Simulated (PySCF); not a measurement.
Isomers of C5H7N. Level of theory: PBE0-D3(BJ)/def2-SVP geometry optimisation, gas phase in PySCF. Energies are electronic, without zero-point or thermal terms, for one conformer each. No frequencies were run at this level. Point groups hold within 0.08 Å.

Question: Rank from lowest to highest electronic energy at this level (kJ/mol).
A. `[H]/[N:2]=[CH:3]/[C@:4]12[CH2:5][C@H:6]1[CH2:7]2` with N2–C3–C4–C5 176°
B. `[H]/[N:2]=[CH:3]\[C@:4]12[CH2:5][C@H:6]1[CH2:7]2` with N2–C3–C4–C5 -175°

Answer: A (0.0), B (1.3).

Neighbours about 10 kJ/mol apart or less ([H]/N=C/[C@]12C[C@H]1C2 and [H]/N=C\[C@]12C[C@H]1C2) can change places with a better method, another conformer or zero-point energy. [H]/N=C/[C@]12C[C@H]1C2 and [H]/N=C\[C@]12C[C@H]1C2 are stereoisomers, 1.3 kJ/mol apart in the conformers taken.

```csv
SMILES,E (Eh),E rel (kJ/mol),dipole (D),point group,"A, B, C (MHz)"
[H]/N=C/[C@]12C[C@H]1C2,-248.93607,0.0,2.03,C1,"8189, 2992, 2496"
[H]/N=C\[C@]12C[C@H]1C2,-248.93558,1.3,2.45,C1,"8122, 2956, 2465"
```

How do the relative energies change in single points at PBE0/pcSseg-1 (no added dispersion term) on the same geometries?

| SMILES | PBE0-D3(BJ)/def2-SVP (kJ/mol) | PBE0/pcSseg-1 (kJ/mol) | shift |
| --- | --- | --- | --- |
| [H]/N=C/[C@]12C[C@H]1C2 | 0.0 | 0.0 | 0.0 |
| [H]/N=C\[C@]12C[C@H]1C2 | 1.3 | 1.0 | -0.3 |

Each column counts from its own lowest isomer. The order is unchanged; the largest shift is 0.3 kJ/mol.

Wall-clock times with 13 atoms in the input: PBE0/pcSseg-1 NMR shielding (2 runs), 9.5 to 13 s each; PBE0-D3(BJ)/def2-SVP geometry optimisation (2 runs), 41 to 53 s each. They ran on one thread (processor not recorded). The times give a sense of scale, and aren't a controlled comparison.
